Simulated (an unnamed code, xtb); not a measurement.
## Two isomers of C4H7FO

Structure a is `F[C@@H]1CCOC1`, a singlet and structure b is `F[C@@H]1CCCO1`, a singlet. Both are isolated molecules in the gas phase, relaxed with r2SCAN-D4/def2-SVP; the shapes shown needn't be the lowest conformers.

a (Å):

```yaml
atoms:
  - { symbol: C, position_ang: [-0.1537, -0.3128, 0.5769] }
  - { symbol: C, position_ang: [0.2778, -0.9530, -0.7314] }
  - { symbol: C, position_ang: [-0.2763, 0.0594, -1.7286] }
  - { symbol: C, position_ang: [-1.5090, 0.2911, 0.2195] }
  - { symbol: F, position_ang: [0.7399, 0.7128, 0.8837] }
  - { symbol: O, position_ang: [-1.5418, 0.4265, -1.1952] }
  - { symbol: H, position_ang: [-0.1844, -0.9973, 1.4413] }
  - { symbol: H, position_ang: [-0.2214, -1.9291, -0.8513] }
  - { symbol: H, position_ang: [1.3673, -1.0970, -0.7752] }
  - { symbol: H, position_ang: [-0.4315, -0.3436, -2.7411] }
  - { symbol: H, position_ang: [0.3969, 0.9379, -1.7966] }
  - { symbol: H, position_ang: [-1.6153, 1.2710, 0.7199] }
  - { symbol: H, position_ang: [-2.3420, -0.3594, 0.5433] }
```

b (Å):

```xyz
13

C    -0.9158    1.1786    0.0021
C    -0.1130    0.7486   -1.2132
C    -0.2713   -0.7704   -1.1187
C    -0.2245   -0.9906    0.3948
F    -2.2700    1.1464   -0.3347
O    -0.6535    0.2492    0.9863
H    -0.7133    2.1874    0.3977
H     0.9396    1.0510   -1.0806
H    -0.4953    1.1910   -2.1437
H     0.5054   -1.3327   -1.6572
H    -1.2541   -1.0621   -1.5207
H     0.7995   -1.2018    0.7523
H    -0.8844   -1.8029    0.7390
```

Problem. Which of the two would you expect CCSD(T)/def2-SVP + ΔMP2/def2-TZVPP electronic energies to favour?

Solution. Structure b; the calculation gives E(b) − E(a) = −9.6 kcal/mol.

Level by level:

```
                             level            geometry  E(b) − E(a) (kcal/mol)  departure from the last row (kcal/mol)  job, with rough time for the two
                r2SCAN-D4/def2-SVP  r2SCAN-D4/def2-SVP                     −10.6                                    −1.0                optimisation, 98 s
                       HF/def2-SVP  r2SCAN-D4/def2-SVP                      −9.9                                    −0.3           part of the CCSD(T) run
                      MP2/def2-SVP  r2SCAN-D4/def2-SVP                     −11.0                                    −1.4           part of the CCSD(T) run
                  CCSD(T)/def2-SVP  r2SCAN-D4/def2-SVP                     −10.5                                    −0.9                      single point
CCSD(T)/def2-SVP + ΔMP2/def2-TZVPP  r2SCAN-D4/def2-SVP                      −9.6                                                        single point, 59 s
```

As drawn, both hold the same kinds of bond in the same numbers.

None of the levels shown reverses the order. The largest departure from CCSD(T)/def2-SVP + ΔMP2/def2-TZVPP is that of MP2/def2-SVP, 1.4 kcal/mol. Levels run at GFN2-xTB geometries aren't shown. The last row adds to CCSD(T) the change of the MP2 difference between the two basis sets, here +0.9 kcal/mol.

With thermal terms from frequencies at re-optimised GFN2-xTB minima (ideal gas, soft modes damped towards free rotors, one conformer each, 298.15 K, 1 atm): on the last row, ΔE + ΔZPE = −9.5, ΔH = −9.5, ΔG = −9.6 kcal/mol.

The correlated steps freeze 6 core orbitals. Run with the unnamed code, xtb 6.7.1; the last row on 2 threads of Intel(R) Xeon(R) Processor @ 2.70GHz on a shared host.

Wall time of the runs with 13 atoms in the input: unnamed code (10 runs), 0.3 to 77 s each. They ran on 2 threads of Intel Xeon at 2.7 GHz. The times give a sense of scale. The machines were shared, so the times are rough. The unnamed code was a development build.
